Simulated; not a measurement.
# Reading a saddle point

A first-order saddle point of CH₄FNOS, singlet, PBE0-D4/def2-TZVP, with one imaginary mode of 1109i cm⁻¹:

```
9
angstrom
H -0.8761 0.8321 -1.1205
O -0.7736 -0.2570 -0.7658
C 0.0899 -0.2905 0.1612
N 0.3595 -1.4705 0.7144
S 0.9153 1.1134 0.7233
H 0.1209 1.8975 -0.2993
F -0.7460 2.0123 -1.2483
H 1.0349 -1.5498 1.4517
H -0.1247 -2.2875 0.3834
```

Basis: def2-TZVPP and def2-QZVPP; cores frozen in the correlated methods. Extrapolation: Hartree–Fock as exp(−7.88 √X), correlation as X^−2.97.

Q: Which contacts change along the imaginary mode, and what lies on either side? (Judge from chemistry; the calculation decides.)

A: Computed: The step is CH₃NOS ([NH2][C]([OH])[S]) + HF → CH₃NOS ([NH2][C]([O])[SH]) + HF, with the molecules in contact on both sides. Shortening one way: H1–F7, S5–H6; lengthening the same way: H1–O2, H6–F7.
| pair | one side (Å) | saddle (Å) | other side (Å) |
| --- | --- | --- | --- |
| H1–F7 | 1.68 | 1.19 | 0.96 |
| S5–H6 | 1.98 | 1.51 | 1.35 |
| H1–O2 | 0.98 | 1.15 | 1.56 |
| H6–F7 | 0.97 | 1.29 | 2.04 |

Q: Which side is lower, and how far does the saddle lie above each? (An estimate is asked for; the value comes from the calculation.)

A: By the calculation: The side with H1–F7, S5–H6 short is lower by 0.64 kcal/mol; the saddle lies 11.26 kcal/mol above it and 10.62 kcal/mol above the other (CCSD(T) at an estimated basis limit (MP2 extrapolated from triple and quadruple zeta, plus CCSD(T) − MP2 in triple zeta); electronic energies).

T1 diagnostic: at most 0.016.

Labels in which every atom is bracketed show which atoms are joined, not bond orders.

For scale, one of the runs: CCSD(T)/def2-TZVPP, 222 basis functions (an equivalent command: `dft run in.yaml --threads 4`). Hardware: 4 CPU threads, shared host. Wall time 110 s; peak host memory 3.7 GiB.
